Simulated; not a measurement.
Input for the program: R-CCSD(T)/aug-cc-pVQZ on HF (SMILES F) with ghost functions, monomers drawn apart or pushed together.

Input:
```yaml
crystal:
  periodic: [false, false, false]
  atoms:
    - {symbol: F, position_ang: [0.60955384, -0.49948803, 3.76925930]}
    - {symbol: H, position_ang: [1.28443326, -1.13625961, 3.76657673]}
basis:
  gaussian:
    orbitals: aug-cc-pVQZ
    ghost_atoms:
      - {symbol: F, position_ang: [-0.08442001, 0.71660412, -0.14915627]}
      - {symbol: H, position_ang: [-0.04780698, 0.55089004, 0.76703706]}
magnetization: {spin_polarized: false}
correlation: {method: ccsd_t, electrons: outside_noble_gas}
scf: {lower_state_search: off}
```

It printed:

```
WARN dft: RAYON_NUM_THREADS=2 ignored (pool sized by the plan → 2); use --threads N
Functional definition: HF
these checks for a lower state are left out or cut short: stability, starts, cluster_reference, orbital_swaps, neighbouring_geometries, increment
integrals: 1.56 GiB planned
1532 factors; integrals over basis functions are off by at most 1.0e-3 eV
mean field: 0.64 GiB planned
mean field evaluation 1: about -2722.0137 eV, gradient 2.5e1 eV
mean field evaluation 2: about -2722.0137 eV, gradient 2.5e1 eV
mean field evaluation 4: about -2722.9821 eV, gradient 1.2e0 eV
mean field evaluation 8: about -2722.9869 eV, gradient 6.0e-5 eV
mean field -2722.98691729 eV, -100.0679235037 hartree, gradient 1.6e-6 eV, S^2 0.000000; 0 other end points of the search recorded, 0 dependent functions left out
1 core orbitals not correlated
reference -2722.98691729 eV, -100.0679235037 hartree; 4, 4 occupied and 247, 247 virtual orbitals, 1532 factors
second order -8.21166980 eV of doubles, -0.00000000 eV of singles
coupled cluster: 3.52 GiB planned
cycle   1  -8.03838872 eV  change    1.7e-1 eV  update   4.5e-2
cycle   2  -8.16528683 eV  change   -1.3e-1 eV  update   1.3e-2
cycle   3  -8.19644169 eV  change   -3.1e-2 eV  update   5.3e-3
cycle   4  -8.19159031 eV  change    4.9e-3 eV  update   9.5e-4
cycle   5  -8.19116470 eV  change    4.3e-4 eV  update   3.1e-4
cycle   6  -8.19128210 eV  change   -1.2e-4 eV  update   8.0e-5
cycle   7  -8.19126628 eV  change    1.6e-5 eV  update   2.4e-5
cycle   8  -8.19125436 eV  change    1.2e-5 eV  update   6.6e-6
cycle   9  -8.19125247 eV  change    1.9e-6 eV  update   2.0e-6
perturbative correction -0.22728139 eV, -0.0083524368 hartree
Total energy: -2731.40545115 eV, -100.3772989165 hartree
Checks for a lower state left out: stability, starts, cluster_reference, orbital_swaps, neighbouring_geometries, increment
```

Self-consistency was reached.

Cost: about 40 core-seconds (a rough figure).
